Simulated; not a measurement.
Reaction (substitution at a C–C bond): `FCCCCl` + ethanol → `CCOCCCl` + fluoromethane

Gas-phase electronic energies from the program, PBE0-D4/def2-TZVP geometries. CCSD(T)/CBS is the MP2 limit (def2-TZVPP, def2-QZVPP) plus CCSD(T) − MP2 in def2-TZVPP, frozen cores. This one scheme is used for every species. DFT in def2-TZVPP. B3LYP here is the variant with VWN-RPA as its local correlation; programs differ in this. Each species was taken in one conformer, which may not be the lowest.

| level | ΔE (kJ/mol) | difference from CCSD(T)/CBS |
| --- | --- | --- |
| PBE-D4 | 48.5 | -1.5 |
| r2SCAN-D4 | 48.7 | -1.3 |
| PBE0-D4 | 50.1 | 0.1 |
| B3LYP-D4 | 44.4 | -5.6 |
| ωB97X-V | 47.3 | -2.7 |
| ωB97M-V | 49.9 | -0.1 |
| B2PLYP | 46.7 | -3.3 |
| PBE | 49.2 | -0.8 |
| r2SCAN | 49.4 | -0.6 |
| PBE0 | 50.9 | 0.9 |
| B3LYP | 45.1 | -4.9 |
| HF/def2-TZVPP | 41.8 | -8.2 |
| MP2/def2-TZVPP | 50.9 | 0.9 |
| SCS-MP2/def2-TZVPP | 47.0 | -3.0 |
| CCSD/def2-TZVPP | 48.1 | -1.9 |
| CCSD(T)/def2-TZVPP | 47.7 | -2.3 |
| HF/def2-QZVPP | 41.3 | -8.7 |
| MP2/def2-QZVPP | 52.1 | 2.1 |
| SCS-MP2/def2-QZVPP | 48.3 | -1.7 |
| HF/CBS(def2) | 41.2 | -8.8 |
| MP2/CBS(def2) | 53.2 | 3.2 |
| CCSD/CBS(def2) | 50.4 | 0.4 |
| CCSD(T)/CBS | 50.0 | 0 |

Largest T1 diagnostic among the species: 0.010.

In def2-TZVPP, CCSD(T) changes the Hartree–Fock value by +5.9 kJ/mol (the triples alone add −0.4 kJ/mol) and MP2 changes it by +9.1 kJ/mol.

CCSD(T)/CBS has its own doubt, a few kJ/mol and more with outer-core shells, so smaller differences from it don't rank the levels.

Wall-clock times of runs on species here (5 to 15 atoms): PBE-D4/def2-TZVPP single point (4 runs), 0.7 to 3.4 s each on 2 to 4 threads, plus one NVIDIA H100 GPU for one of the runs; PBE0-D4/def2-TZVP vibrational analysis (3 runs), 7.5 s to 2.4 min each on 2 threads, plus one NVIDIA H100 GPU for one of the runs. They ran on AMD EPYC 7R13 or Arm Neoverse V2 (where recorded). Some hosts and some GPUs were shared, and the program was a development build.
